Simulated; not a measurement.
CH₃OH + `N=C=S` → `CN=C=S` + H₂O  (substitution at a C–O bond)

Computed with an electronic-structure code on PBE0-D4/def2-TZVP structures; ΔE is electronic, products minus reactants. CCSD(T)/CBS is frozen-core, at the limit of the def2 triple- and quadruple-zeta sets. Functionals use def2-TZVPP. HSE06 is defined as in plane-wave codes. One conformer a species, not always the lowest.

CCSD(T)/CBS gives -10.4 kcal/mol.

**Question.** Another level gave -10.1 kcal/mol. Which?
A. RPA@PBE/def2-TZVPP
B. r2SCAN-D4/def2-TZVPP
C. HSE06-D4/def2-TZVPP
D. MP2/def2-TZVPP

**Answer.** C. HSE06-D4 -10.1, r2SCAN-D4 -8.8, MP2/def2-TZVPP -11.5, RPA@PBE/def2-TZVPP -7.4 kcal/mol.

Largest T1 diagnostic among the species: 0.019.

Leaving LDA and LC-ωPBE aside and taking each functional with its dispersion term where it has one, the values, not all of them listed here, spread over 2.7 kcal/mol, from PBE-QIDH to B97M-V. LDA lies −1.5 kcal/mol from PBE without D4. From PBE to PBE0 (25 % exact exchange), in def2-TZVPP and without D4, ΔE moves by −0.8 kcal/mol.

CCSD(T)/CBS has its own doubt, a few kJ/mol and more with outer-core shells, so smaller differences from it don't rank the levels.

Wall times of runs on species here (3 to 7 atoms): PBE0-D4/def2-TZVPP single point (4 runs), 0.2 to 2.7 s each; PBE0-D4/def2-TZVP vibrational analysis (4 runs), 0.8 to 75 s each. They ran on 2 threads of AMD EPYC 7R13 (where recorded). Some hosts were shared, so the times are rough. The program was a development build.
